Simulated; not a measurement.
A set of cells, compared by their volume per atom.

Cell A: TaSN (P4/nmm), 6 atoms in the cell; this is a cell from a database of computed structures that this text hasn't matched to a measured one; metallic (partly filled levels) with PBE, k-point mesh 10×10×6 on the run's own vectors.
```yaml
crystal:
  lattice:
    - [3.57175, 0.00000, 0.00000]
    - [0.00000, 3.57175, 0.00000]
    - [0.00000, 0.00000, 6.09848]
  atoms:
    - { symbol: Ta, position: [0.50000, 0.00000, 0.18479] }
    - { symbol: Ta, position: [0.00000, 0.50000, 0.81521] }
    - { symbol: S, position: [0.50000, 0.00000, 0.61673] }
    - { symbol: S, position: [0.00000, 0.50000, 0.38327] }
    - { symbol: N, position: [0.50000, 0.50000, 0.00000] }
    - { symbol: N, position: [0.00000, 0.00000, 0.00000] }
```

Cell B: TaSN (P2₁/c), 12 atoms in the cell; this is a cell from a database of computed structures that this text hasn't matched to a measured one; metallic (partly filled levels) with PBE, k-point mesh 6×6×6 on the run's own vectors.
```yaml
crystal:
  lattice:
    - [-5.40322, 0.00000, -0.00093]
    - [0.82002, 0.00000, -5.42696]
    - [0.00000, -5.61290, 0.00000]
  atoms:
    - { symbol: Ta, position: [0.65075, 0.27817, 0.51961] }
    - { symbol: Ta, position: [0.34925, 0.72183, 0.48039] }
    - { symbol: Ta, position: [0.34925, 0.22183, 0.01961] }
    - { symbol: Ta, position: [0.65075, 0.77817, 0.98039] }
    - { symbol: S, position: [0.90187, 0.20114, 0.87928] }
    - { symbol: S, position: [0.09813, 0.79886, 0.12072] }
    - { symbol: S, position: [0.09813, 0.29886, 0.37928] }
    - { symbol: S, position: [0.90187, 0.70114, 0.62072] }
    - { symbol: N, position: [0.55741, 0.00401, 0.26343] }
    - { symbol: N, position: [0.44259, 0.99599, 0.73657] }
    - { symbol: N, position: [0.44259, 0.49599, 0.76343] }
    - { symbol: N, position: [0.55741, 0.50401, 0.23657] }
```

Computed with an electronic-structure code (plane waves, PAW), the program's default PAW set. Each column's cells are at rest at that level. No structure search was made; lower ones may exist. The meshes named are those of the closing points.

Values (Å³):

| system | PBE |
|---|---|
| A | 12.97 |
| B | 13.72 |

With PBE the value of B exceeds that of A by 0.75 Å³.

The program is a first-principles code.
